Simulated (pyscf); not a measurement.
Homolytic dissociation enthalpies at 298 K of Al–H, Ga–H, H–In bonds in 8 gas-phase molecules, in kcal/mol. Optimised with ωB97X-D3(BJ)/def2-SVP in PySCF. MP2 and CC: frozen core, UHF for open shells. ΔMP2 is the change of the MP2 total energy from the triple- to the quadruple-zeta basis. Both columns use the same structures and thermal terms. Rows were drawn at random from the closed-shell molecules with such a bond whose radicals are computed, keep their shape and have no isomer in the data more than 5 kcal/mol lower.

| row | molecule | radicals | r²SCAN/def2-TZVP | CCSD(T)/def2-TZVPP + ΔMP2(QZVPP) |
|---|---|---|---|---|
| 1 | H₃C–AlH–OH | [H₃C–Al–OH]• + H• | 80.3 | 85.1 |
| 2 | H₃C–InH–OH | [H₃C–In–OH]• + H• | 64.9 | 69.8 |
| 3 | HO–AlH–OH | [HO–Al–OH]• + H• | 81.1 | 86.0 |
| 4 | InH₃ | InH₂• + H• | 68.6 | 72.6 |
| 5 | H₃C–GaH₂ | [H₃C–GaH]• + H• | 77.9 | 82.5 |
| 6 | HO–GaH–OH | [HO–Ga–OH]• + H• | 77.8 | 83.1 |
| 7 | H₂Ga–AsH₂ | [HGa–AsH₂]• + H• | 75.3 | 80.0 |
| 8 | HO–GaH–F | [HO–Ga–F]• + H• | 77.5 | ? |

Problem. Fit a line that carries the r²SCAN values to the last column and predict row 8.

Solution. In the 7 complete rows the last column lies 4.0 to 5.3 kcal/mol from r²SCAN (mean 4.7, median 4.8). Least squares gives y = 3.2 + 1.02·x with residuals of 0.3 kcal/mol (root mean square). For row 8: 3.2 + 1.02 × 77.5 = 82.2 kcal/mol. The computed value is 83.2 kcal/mol, 1.0 over the line. The CCSD(T) − MP2 part came from the unnamed code, without density fitting, on the same reference. The frozen core includes the 2s and 2p shells of Al but leaves the 3d shell of Ga correlated in the MP2 and CC values. def2-TZVPP describes the correlation of that d shell poorly, which can shift differences by a few kcal/mol. Elements up to Kr have no core potential and no relativistic terms here. Elements past Kr carry the def2 core potentials, without spin-orbit coupling.
